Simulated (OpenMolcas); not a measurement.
# HF (hydrogen fluoride) at 3 levels

Wanted: a comparison of 3 runs (M06-2X/3-21G, SVWN5/3-21G, CISD/3-21G) of HF (hydrogen fluoride). 

The calculation is run with OpenMolcas 26.06.

1 further run of the same task is left out (set aside as unsound or not needed).

**1. The system as given**

HF has 2 atoms, charge 0, and is taken as a singlet. As SMILES, `F`. The F1–H2 distance was set to 1.150 Å, away from the relaxed value.

Bond lengths: F1–H2 1.150 Å.

**2. The energy at M06-2X/3-21G (run 1)**

input.xyz reads:

```xyz
2

F     -0.585041     0.216915    -0.294621
H      0.390000    -0.144600     0.196400
```

job.input reads:

```
&GATEWAY
 BasLib=$CurrDir
 Coord=input.xyz
 Basis=3-21G
 Group=NoSym

&SEWARD
 GridInput
 Grid=UltraFine
 End of Grid

&SCF
 KSDFT=M062X
 Thresholds=1e-10 1e-07 1e-07 1e-05
 PrOrbitals=1 1
```

The basis set 3-21G is read from a file made from the Basis Set Exchange's data (not shown).

On the command line:

```bash
$ export MOLCAS_MEM=1860
$ pymolcas job.input > job.log
```

What it wrote:

```text
--- Start Module: gateway ---
[...]
--- Stop Module: gateway /rc=_RC_ALL_IS_WELL_ ---
--- Start Module: seward ---
[...]
      Basis functions           11
--- Stop Module: seward /rc=_RC_ALL_IS_WELL_ ---
--- Start Module: scf ---
[...]
       Convergence after   8 Iterations
[...]
::    Total KS-DFT energy                             -99.8040146786
[...]
      Total spin, S                                     0.0000000000
[...]
      Total electronic charge=   10.000000
      Total            charge=   -0.000000
[...]
      Dipole Moment (debye):
      Origin of the operator (angstrom)=   -0.5359    0.1987   -0.2699
                   X=  1.7966E+00               Y= -6.6611E-01               Z=  9.0473E-01           Total=  2.1189E+00
      Quadrupole Moment (debye*angstrom):
[...]
--- Stop Module: scf /rc=_RC_ALL_IS_WELL_ ---
[...]
```

It took 2 s on 1 thread of Arm Neoverse V2, shared host; peak memory 0.37 GiB.

**3. The energy at SVWN5/3-21G (run 2)**

input.xyz is that of step 2.

job.inp reads:

```
&GATEWAY
BasLib
$CurrDir
Coord
input.xyz
Basis
3-21G
Group
NoSym
&SEWARD
GridInput
Grid=UltraFine
End of Grid
&SCF
KSDFT
SVWN5
Thresholds
1e-10 1e-07 1e-07 1e-05
PrOrbitals
1 1
```

The basis set 3-21G is read from a file made from the Basis Set Exchange's data (not shown).

On the command line:

```bash
$ export MOLCAS_MEM=1860
$ pymolcas job.inp > job.log
```

What it wrote:

```text
--- Start Module: gateway ---
[...]
--- Stop Module: gateway /rc=_RC_ALL_IS_WELL_ ---
--- Start Module: seward ---
[...]
      Basis functions           11
--- Stop Module: seward /rc=_RC_ALL_IS_WELL_ ---
--- Start Module: scf ---
[...]
       Convergence after   9 Iterations
[...]
::    Total KS-DFT energy                             -99.1948652337
[...]
      Total spin, S                                     0.0000000000
[...]
      Total electronic charge=   10.000000
      Total            charge=   -0.000000
[...]
      Dipole Moment (debye):
      Origin of the operator (angstrom)=   -0.5359    0.1987   -0.2699
                   X=  1.7123E+00               Y= -6.3488E-01               Z=  8.6232E-01           Total=  2.0196E+00
      Quadrupole Moment (debye*angstrom):
[...]
--- Stop Module: scf /rc=_RC_ALL_IS_WELL_ ---
[...]
```

It took 1.9 s on 1 thread of Arm Neoverse V2, shared host; peak memory 0.37 GiB.

**4. A single-point energy at CISD/3-21G (run 3)**

input.xyz is that of step 3.

job.input reads:

```
&GATEWAY
  BasLib=$CurrDir
  Coord=input.xyz
  Basis=3-21G
  Group=NoSym

&SEWARD

&SCF
  Thresholds=1e-10 1e-07 1e-07 1e-05
  PrOrbitals=1 1

&MOTRA
  Frozen=1

&GUGA
  Electrons=8
  Spin=1
  Inactive=4
  Active=0
  CIAll=1

&CPF
  SDCI
```

The basis set 3-21G is read from a file made from the Basis Set Exchange's data (not shown).

On the command line:

```bash
$ export MOLCAS_MEM=1860
$ pymolcas job.input > job.log
```

What it wrote:

```text
--- Start Module: gateway ---
[...]
--- Stop Module: gateway /rc=_RC_ALL_IS_WELL_ ---
[...]
      Basis functions           11
[...]
       Convergence after   9 Iterations
[...]
::    Total SCF energy                                -99.4287813382
[...]
      Total spin, S                                     0.0000000000
[...]
      *** WARNING: Default frozen orbitals is overwritten by user input.
      *** Default values:   1
[...]
--- Start Module: guga ---
[...]
--- Stop Module: guga /rc=_RC_ALL_IS_WELL_ ---
--- Start Module: cpf ---
[...]
      Active orbitals                            0       0
[...]
      Spin quantum number                      0.0
[...]
     FINAL CI ENERGY           -99.56112119
     FINAL CORRELATION ENERGY   -0.13233985  REFERENCE ENERGY     -99.42878134
[...]
     REL. CI ENERGY            -99.56112119
[...]
      Total electronic charge=   10.000000
      Total            charge=    0.000000
[...]
      Dipole Moment (debye):
      Origin of the operator (angstrom)=   -0.5359    0.1987   -0.2699
                   X=  1.7194E+00               Y= -6.3752E-01               Z=  8.6589E-01           Total=  2.0280E+00
      Quadrupole Moment (debye*angstrom):
[...]
--- Stop Module: cpf /rc=_RC_ALL_IS_WELL_ ---
[...]
```

It took 1.4 s on 1 thread of Arm Neoverse V2, shared host; peak memory 0.37 GiB.

**5. Overview of the runs**

```tsv
run	level	integration grid	frozen core orbitals	energy (Eh)	dipole moment (D) of the reference	HOMO energy (eV)	LUMO energy (eV)	wall time
1	M06-2X/3-21G	UltraFine	–	-99.804015	2.12	-11.86	1.84	2 s
2	SVWN5/3-21G	UltraFine	–	-99.194865	2.02	-6.67	-0.60	1.9 s
3	CISD/3-21G	–	1	-99.561121	2.30	-15.97	4.88	1.4 s
```

**6. Outcome**

```
                                         quantity         value
                              run 3: total energy  -99.56112 Eh
        run 3: dipole moment (mean-field density)        2.30 D
       run 3: HOMO energy (Hartree–Fock orbitals)     -15.97 eV
       run 3: LUMO energy (Hartree–Fock orbitals)       4.88 eV
     run 3: HOMO–LUMO gap (Hartree–Fock orbitals)      20.85 eV
run 3: correlation energy (1 core orbital frozen)    -132.3 mEh
```

In words: Totals of different functionals can't be ranked against each other. All runs together took 5.3 s, the longest 2 s.
